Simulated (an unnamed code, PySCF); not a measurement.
Molecule: C6H14O, charge 0, multiplicity 1. SMILES: CCCCCCO
Coordinates optimised at B3LYP-D3(BJ)/def2-TZVP (unnamed code):
```xyz
21

C      3.8070    -0.0284     0.1089
C      2.4584    -0.7376     0.0279
C      1.2737     0.2249     0.0534
C     -0.0804    -0.4745    -0.0274
C     -1.2626     0.4911     0.0037
C     -2.6062    -0.2167    -0.0872
O     -3.7154     0.6725     0.0000
H      3.9393     0.6608    -0.7287
H      3.8899     0.5535     1.0301
H      4.6351    -0.7391     0.0888
H      2.4142    -1.3380    -0.8867
H      2.3652    -1.4440     0.8592
H      1.3659     0.9328    -0.7781
H      1.3163     0.8260     0.9685
H     -0.1703    -1.1826     0.8037
H     -0.1221    -1.0745    -0.9433
H     -1.2404     1.0833     0.9231
H     -1.1743     1.2004    -0.8285
H     -2.7241    -0.9088     0.7487
H     -2.6565    -0.8093    -1.0105
H     -3.6542     1.3069    -0.7222
```

PBE beside other levels, property by property. Cores are frozen in the correlated levels unless marked. UHF or UKS for open shells. No spin-orbit coupling. No relativistic terms. CBS(X,Y): correlation extrapolated as X^-3; Hartree-Fock from the larger set. [CCSD(T)-MP2]/basis is that difference in the basis named. Rows marked 298 K are enthalpies with B3LYP-D3(BJ) harmonic zero-point and thermal terms from PySCF. Enthalpies of formation rest on the atoms' values in the G2/97 table (older ones for B and Si), with no core term in the frozen-core levels. The coupled-cluster column (unnamed code) is a level with limits of its own: (a) RI-MP2/CBS(aug-cc-pVTZ,aug-cc-pVQZ)+[CCSD(T)-MP2]/aug-cc-pVTZ; (b) RI-MP2/CBS(cc-pVTZ,cc-pVQZ)+[CCSD(T)-MP2]/cc-pVTZ.

| property | PBE/def2-TZVPD (unnamed code) | r2SCAN/def2-TZVPD (unnamed code) | wB97M-V/def2-TZVPD (unnamed code) | B2PLYP-D3(BJ)/def2-TZVPD (unnamed code + dftd3) | coupled cluster | measured |
|---|---|---|---|---|---|---|
| C-H bond dissociation enthalpy, 298 K, to [CH2]CCCCCO + H atom (kcal/mol) | 97.1 | 95.5 | 100.8 | 99.0 | 102.0 (b) | - |
| enthalpy of formation at 298 K by atomisation (kcal/mol) | -98.7 | -71.5 | -75.2 | -53.9 | -74.7 (a) | -75.5 |

Measured values: CRC Handbook, as tabulated in the package chemicals; they hold spin-orbit effects, and any other conformers, which all levels lack, and core correlation, which the frozen-core levels lack. This is an older compilation, not checked against later work.

As the rows show:
- C-H bond dissociation enthalpy, 298 K, to [CH2]CCCCCO + H atom: PBE lies 4.9 kcal/mol below coupled cluster.
- enthalpy of formation at 298 K by atomisation: PBE lies 23.2 kcal/mol below the measured value.
